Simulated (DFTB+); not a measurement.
# DFTB2-D4 run of C3H6S2 (SMILES SC1CSC1)

Aim: the vertical ionisation energy of C3H6S2 at DFTB2-D4, from 2 runs. 

The calculation is run with DFTB+ 25.1.

12 further runs of the same task are left out: 1 that didn't finish, 11 set aside as unsound or not needed.

## Step 1: The structure to begin with

C3H6S2: 11 atoms, total charge 0, spin state singlet. SMILES: `SC1CSC1`. Geometry: relaxed at GFN2-xTB. This is one conformer, not always the lowest.

Bond lengths: S1–C2 1.832 Å, C2–C3 1.523 Å, C3–S4 1.833 Å, C2–C5 1.526 Å, S4–C5 1.833 Å, S1–H6 1.331 Å, C2–H7 1.091 Å, C3–H8 1.089 Å, C3–H9 1.086 Å, C5–H10 1.087 Å, C5–H11 1.089 Å. Some angles: S1–C2–C3 113.4°, S1–C2–C5 115.7°, C3–C2–C5 96.1°, C2–C3–S4 91.3°, C3–S4–C5 76.4°, C2–C5–S4 91.3°, S1–C2–H7 107.7°, C3–C2–H7 111.7°, C5–C2–H7 112.0°, C2–S1–H6 95.7°.

## Step 2: Energy and forces at DFTB2-D4

input.xyz reads:

```xyz
11

S     -1.030340     1.720810     0.394460
C      0.183650     0.354680     0.262140
C     -0.266690    -0.925190     0.954590
S      0.383630    -1.948920    -0.420300
C      0.340430    -0.257800    -1.126450
H     -0.278480     2.625030    -0.228230
H      1.133390     0.715500     0.659010
H     -1.349690    -1.022080     1.016560
H      0.187870    -1.139220     1.917870
H      1.238470     0.012530    -1.676560
H     -0.542220    -0.135350    -1.753080
```

dftb_in.hsd reads:

```
Geometry = xyzFormat {
  <<< "input.xyz"
}

Hamiltonian = DFTB {
  SCC = Yes
  SlaterKosterFiles = Type2FileNames {
    Prefix = "slakos/"
    Separator = ""
    Suffix = ".spl"
    LowerCaseTypeName = Yes
  }
  MaxAngularMomentum {
    S = "d"
    C = "p"
    H = "s"
  }
  Charge = 0
  SCCTolerance = 1e-08
  MaxSCCIterations = 300
  Filling = Fermi {
    Temperature [K] = 300
  }
  SpinPolarisation = Colinear {
    UnpairedElectrons = 0
  }
  SpinConstants {
    ShellResolvedSpin = No
    S = -0.016
    C = -0.023
    H = -0.072
  }
  Dispersion = DftD4 {
    s6 = 1.0
    s8 = 1.2916225
    s9 = 0.0
    a1 = 0.5965326
    a2 = 4.8778602
  }
}

Analysis {
  PrintForces = Yes
}

Options {
  WriteResultsTag = Yes
}

ParserOptions {
  ParserVersion = 14
}
```

Command:

```sh
$ dftb+ > run.log
```

The log of the run:

```text
|  DFTB+ development version (commit: a23bfb2)

Reading input file 'dftb_in.hsd'
Parser version: 14

--------------------------------------------------------------------------------
Reading SK-files:
./slakos/ss.spl
./slakos/sc.spl
./slakos/sh.spl
./slakos/cc.spl
./slakos/ch.spl
./slakos/hh.spl
Done.

Processed input in HSD format written to 'dftb_pin.hsd'

Starting initialization...
--------------------------------------------------------------------------------
OpenMP threads:              1
Chosen random seed:          1651041031
Current stacksize:           unlimited
Mode:                        Static calculation
Self consistent charges:     Yes
SCC-tolerance:                 0.100000E-07
Max. scc iterations:                    300
Shell resolved Hubbard:      No
Spin polarisation:           Yes
Nr. of up electrons:            15.000000
Nr. of down electrons:          15.000000
Periodic boundaries:         No
Electronic solver:           Relatively robust
Mixer:                       Broyden mixer
Mixing parameter:                  0.200000
Nr. of chrg. vec. in memory:            300
Max. SCC-cycles:                        300
Electronic temperature:              0.950045E-03 H      0.258520E-01 eV
Initial charges:             Set automatically (system chrg:   0.000E+00)
Included shells:             S:  s, p, d
                             C:  s, p
                             H:  s
Using DFT-D4 dispersion corrections
Spin coupling constants:     S   1(s)-1(s):  -0.160000E-01
                             S   1(s)-2(p):  -0.160000E-01
                             S   1(s)-3(d):  -0.160000E-01
                             S   2(p)-1(s):  -0.160000E-01
                             S   2(p)-2(p):  -0.160000E-01
                             S   2(p)-3(d):  -0.160000E-01
                             S   3(d)-1(s):  -0.160000E-01
                             S   3(d)-2(p):  -0.160000E-01
                             S   3(d)-3(d):  -0.160000E-01
                             C   1(s)-1(s):  -0.230000E-01
                             C   1(s)-2(p):  -0.230000E-01
                             C   2(p)-1(s):  -0.230000E-01
                             C   2(p)-2(p):  -0.230000E-01
                             H   1(s)-1(s):  -0.720000E-01
Extra options:
                             Mulliken analysis
                             Force calculation
Force type                   original

--------------------------------------------------------------------------------

***  Geometry step: 0

 iSCC Total electronic   Diff electronic      SCC error
    1   -0.12376287E+02    0.00000000E+00    0.38911966E+00
    2   -0.12377201E+02   -0.12376287E+02    0.13127214E+00
    3   -0.12382260E+02   -0.91381678E-03    0.73440038E-01
    4   -0.12384830E+02   -0.50586851E-02    0.99629349E-02
    5   -0.12384879E+02   -0.25706311E-02    0.10013532E-02
    6   -0.12384880E+02   -0.49160823E-04    0.67045510E-03
    7   -0.12384880E+02   -0.35493685E-06    0.12638574E-03
    8   -0.12384880E+02   -0.18973915E-06    0.28784684E-04
    9   -0.12384880E+02   -0.75561051E-08    0.17353064E-04
   10   -0.12384880E+02   -0.21714186E-10    0.11821573E-05
   11   -0.12384880E+02   -0.42467363E-10    0.17835552E-06
   12   -0.12384880E+02   -0.10533796E-11    0.28751535E-07
   13   -0.12384880E+02   -0.24868996E-13    0.18152500E-07
   14   -0.12384880E+02    0.53290705E-14    0.21098424E-08

Total Energy:                      -12.2452142281 H         -333.2092 eV
Extrapolated to 0K:                -12.2452142281 H         -333.2092 eV
Total Mermin free energy:          -12.2452142281 H         -333.2092 eV
Force related energy:              -12.2452142281 H         -333.2092 eV

--------------------------------------------------------------------------------
--------------------------------------------------------------------------------
SCC                                    +       0.01 ( 85.1%)       0.03 ( 92.6%)
--------------------------------------------------------------------------------
Missing                                +       0.00 ( 14.9%)       0.00 (  7.4%)
Total                                  =       0.02 (100.0%)       0.03 (100.0%)
--------------------------------------------------------------------------------
```

detailed.out:

```text
Fermi distribution function

Calculation with static geometry

********************************************************************************
 iSCC Total electronic   Diff electronic      SCC error
   14   -0.12384880E+02    0.53290705E-14    0.21098424E-08
********************************************************************************

 Total charge:     0.00000000

 Atomic gross charges (e)
 Atom           Charge
    1      -0.22771674
    2       0.03069742
    3      -0.06331542
    4      -0.13246479
    5      -0.07077587
    6       0.12715065
    7       0.05795919
    8       0.07551621
    9       0.06558658
   10       0.06393256
   11       0.07343022

Nr. of electrons (up):     15.00000000
Atom populations (up)
 Atom       Population
    1       3.11385837
    2       1.98465129
    3       2.03165771
    4       3.06623240
    5       2.03538794
    6       0.43642468
    7       0.47102041
    8       0.46224190
    9       0.46720671
   10       0.46803372
   11       0.46328489

l-shell populations (up)
 Atom Sh.   l       Population
    1   1   0       0.90002633
    1   2   1       2.20056444
    1   3   2       0.01326760
    2   1   0       0.61909581
    2   2   1       1.36555548
    3   1   0       0.63231985
    3   2   1       1.39933786
    4   1   0       0.91691590
    4   2   1       2.12354018
    4   3   2       0.02577631
    5   1   0       0.63366781
    5   2   1       1.40172012
    6   1   0       0.43642468
    7   1   0       0.47102041
    8   1   0       0.46224190
    9   1   0       0.46720671
   10   1   0       0.46803372
   11   1   0       0.46328489

Orbital populations (up)
 Atom Sh.   l   m       Population  Label
    1   1   0   0       0.90002633  s
    1   2   1  -1       0.56202093  p_y
    1   2   1   0       0.91243009  p_z
    1   2   1   1       0.72611342  p_x
    1   3   2  -2      -0.00803149  d_xy
    1   3   2  -1       0.00609787  d_yz
    1   3   2   0       0.00000569  d_z2
    1   3   2   1       0.00335725  d_xz
    1   3   2   2       0.01183829  d_x2-y2
    2   1   0   0       0.61909581  s
    2   2   1  -1       0.43234322  p_y
    2   2   1   0       0.47294740  p_z
    2   2   1   1       0.46026485  p_x
    3   1   0   0       0.63231985  s
    3   2   1  -1       0.46423992  p_y
    3   2   1   0       0.45443552  p_z
    3   2   1   1       0.48066242  p_x
    4   1   0   0       0.91691590  s
    4   2   1  -1       0.60875229  p_y
    4   2   1   0       0.58344691  p_z
    4   2   1   1       0.93134098  p_x
    4   3   2  -2       0.00848644  d_xy
    4   3   2  -1       0.00282592  d_yz
    4   3   2   0       0.00980000  d_z2
    4   3   2   1       0.00546073  d_xz
    4   3   2   2      -0.00079678  d_x2-y2
    5   1   0   0       0.63366781  s
    5   2   1  -1       0.45124020  p_y
    5   2   1   0       0.46618468  p_z
    5   2   1   1       0.48429524  p_x
    6   1   0   0       0.43642468  s
    7   1   0   0       0.47102041  s
    8   1   0   0       0.46224190  s
    9   1   0   0       0.46720671  s
   10   1   0   0       0.46803372  s
   11   1   0   0       0.46328489  s

Nr. of electrons (down):     15.00000000
Atom populations (down)
 Atom       Population
    1       3.11385837
    2       1.98465129
    3       2.03165771
    4       3.06623240
    5       2.03538794
    6       0.43642468
    7       0.47102041
    8       0.46224190
    9       0.46720671
   10       0.46803372
   11       0.46328489

l-shell populations (down)
 Atom Sh.   l       Population
    1   1   0       0.90002633
    1   2   1       2.20056444
    1   3   2       0.01326760
    2   1   0       0.61909581
    2   2   1       1.36555548
    3   1   0       0.63231985
    3   2   1       1.39933786
    4   1   0       0.91691590
    4   2   1       2.12354018
    4   3   2       0.02577631
    5   1   0       0.63366781
    5   2   1       1.40172012
    6   1   0       0.43642468
    7   1   0       0.47102041
    8   1   0       0.46224190
    9   1   0       0.46720671
   10   1   0       0.46803372
   11   1   0       0.46328489

Orbital populations (down)
 Atom Sh.   l   m       Population  Label
    1   1   0   0       0.90002633  s
    1   2   1  -1       0.56202093  p_y
    1   2   1   0       0.91243009  p_z
    1   2   1   1       0.72611342  p_x
    1   3   2  -2      -0.00803149  d_xy
    1   3   2  -1       0.00609787  d_yz
    1   3   2   0       0.00000569  d_z2
    1   3   2   1       0.00335725  d_xz
    1   3   2   2       0.01183829  d_x2-y2
    2   1   0   0       0.61909581  s
    2   2   1  -1       0.43234322  p_y
    2   2   1   0       0.47294740  p_z
    2   2   1   1       0.46026485  p_x
    3   1   0   0       0.63231985  s
    3   2   1  -1       0.46423992  p_y
    3   2   1   0       0.45443552  p_z
    3   2   1   1       0.48066242  p_x
    4   1   0   0       0.91691590  s
    4   2   1  -1       0.60875229  p_y
    4   2   1   0       0.58344691  p_z
    4   2   1   1       0.93134098  p_x
    4   3   2  -2       0.00848644  d_xy
    4   3   2  -1       0.00282592  d_yz
    4   3   2   0       0.00980000  d_z2
    4   3   2   1       0.00546073  d_xz
    4   3   2   2      -0.00079678  d_x2-y2
    5   1   0   0       0.63366781  s
    5   2   1  -1       0.45124020  p_y
    5   2   1   0       0.46618468  p_z
    5   2   1   1       0.48429524  p_x
    6   1   0   0       0.43642468  s
    7   1   0   0       0.47102041  s
    8   1   0   0       0.46224190  s
    9   1   0   0       0.46720671  s
   10   1   0   0       0.46803372  s
   11   1   0   0       0.46328489  s

Spin  up
Fermi level:                        -0.1437903509 H           -3.9127 eV
Band energy:                        -6.0581304925 H         -164.8501 eV
TS:                                  0.0000000000 H            0.0000 eV
Band free energy (E-TS):            -6.0581304925 H         -164.8501 eV
Extrapolated E(0K):                 -6.0581304925 H         -164.8501 eV
Input / Output electrons (up):     15.0000000000     15.0000000000

Spin  down
Fermi level:                        -0.1437903509 H           -3.9127 eV
Band energy:                        -6.0581304925 H         -164.8501 eV
TS:                                  0.0000000000 H            0.0000 eV
Band free energy (E-TS):            -6.0581304925 H         -164.8501 eV
Extrapolated E(0K):                 -6.0581304925 H         -164.8501 eV
Input / Output electrons (down):     15.0000000000     15.0000000000

Energy H0:                         -12.3915848301 H         -337.1922 eV
Energy SCC:                          0.0067047926 H            0.1824 eV
Energy SPIN:                         0.0000000000 H            0.0000 eV
Total Electronic energy:           -12.3848800375 H         -337.0097 eV
Repulsive energy:                    0.1441678920 H            3.9230 eV
Dispersion energy:                  -0.0045020826 H           -0.1225 eV
Total energy:                      -12.2452142281 H         -333.2092 eV
Extrapolated to 0:                 -12.2452142281 H         -333.2092 eV
Total Mermin free energy:          -12.2452142281 H         -333.2092 eV
Force related energy:              -12.2452142281 H         -333.2092 eV

Non-constrained calculation

SCC converged

Total Forces
    1     -0.006316413410     -0.006750624886      0.004585192122
    2     -0.015030496868     -0.004244645674     -0.002184985512
    3      0.005819509739      0.000854931686     -0.004374308176
    4      0.001692378780     -0.008486564667     -0.002308340715
    5      0.002667893579     -0.002611321411      0.005843803300
    6      0.005096565195      0.011881929420     -0.006002417512
    7      0.011305271637      0.000260212627      0.002989800812
    8     -0.008436905548      0.000069934401      0.004164482493
    9      0.001991673116      0.000061073986      0.009905473243
   10      0.006157638793      0.005139926242     -0.005616367651
   11     -0.004947115012      0.003825148276     -0.007002332405

Maximal derivative component:        0.150305E-01 au

Dipole moment:    0.30666491    0.31789693   -0.05858981 au
Dipole moment:    0.77946451    0.80801346   -0.14892046 Debye
```

Wall time 0.08 s (1 thread of Intel Xeon Platinum 8488C (Sapphire Rapids), shared host).

(Part 1 of 2 ends here.)
